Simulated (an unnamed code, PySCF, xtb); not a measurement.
Pair of molecules: C2H2 (SMILES C#C) (first 4 atoms) with C2H2 (SMILES C#C); geometry from B3LYP-D3(BJ)/def2-TZVP, rigid monomers moved along the line of their centres of mass till H4···C6 is 3.10 Å.
(charge 0, multiplicity 1):
```xyz
8

C      0.0274    -0.0638    -1.1616
C     -0.0176     0.0086     0.0329
H      0.0669    -0.1278    -2.2216
H     -0.0559     0.0714     1.0955
C     -0.3586     0.5146     4.2103
C      0.3454    -0.4500     4.1261
H     -0.9832     1.3713     4.2890
H      0.9700    -1.3070     4.0511
```

Monomers are frozen at their geometry in the pair; levels with a basis set take the counterpoise correction. Rows marked so take none.

Cores are frozen in the correlated methods. CBS(a, b) extrapolates the correlation energy as X⁻³ and adds the Hartree–Fock energy of set b. Rows in 3-21G, 6-31G* carry no dispersion term and start afresh at each structure (6-31G* with six Cartesian d functions).

Programs: unnamed code; PySCF for 3-21G rows, 6-31G* rows, the dispersion terms; xtb for the GFN methods. Values without a source in brackets are computed.

```json
[
 {"level": "GFN2-xTB", "interaction energy (kcal/mol)": "-1.13"},
 {"level": "HF/3-21G (no counterpoise)", "interaction energy (kcal/mol)": "-1.55"},
 {"level": "HF/6-31G*", "interaction energy (kcal/mol)": "-0.86"},
 {"level": "HF/6-31G* (no counterpoise)", "interaction energy (kcal/mol)": "-1.30"},
 {"level": "HF/aug-cc-pVTZ", "interaction energy (kcal/mol)": "-0.75"},
 {"level": "PBE-D3(BJ)/def2-TZVPPD", "interaction energy (kcal/mol)": "-1.49"},
 {"level": "B3LYP/def2-TZVPPD", "interaction energy (kcal/mol)": "___"},
 {"level": "wB97X-V/def2-TZVPPD", "interaction energy (kcal/mol)": "-1.28"},
 {"level": "MP2/CBS(aug-cc-pVDZ, aug-cc-pVTZ) + ΔCCSD(T)/aug-cc-pVDZ", "interaction energy (kcal/mol)": "-1.24"}
]
```

What belongs in the gaps?


- B3LYP/def2-TZVPPD, interaction energy (kcal/mol): -0.69
